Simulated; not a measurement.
Input:

Input:
```yaml
crystal:
  periodic: [false, false, false]
  atoms:
    - {symbol: N, position_ang: [-0.00841129, -0.02210114, 0.37658477]}
    - {symbol: H, position_ang: [-0.03907370, 0.80005088, -0.21605768]}
    - {symbol: H, position_ang: [-0.01519550, -0.85974913, -0.19508113]}
basis:
  gaussian:
    orbitals: def2-TZVP
hamiltonian:
  xc: b3lyp
  dispersion: d3bj
magnetization: {spin_polarized: true, initial_magnetization: 1}
relax: {f_tol: 0.002, max_steps: 150}
```

Which total energy does the run end on?

-55.90523 Eh (B3LYP-D3(BJ)/def2-TZVP). The basis has 43 functions.
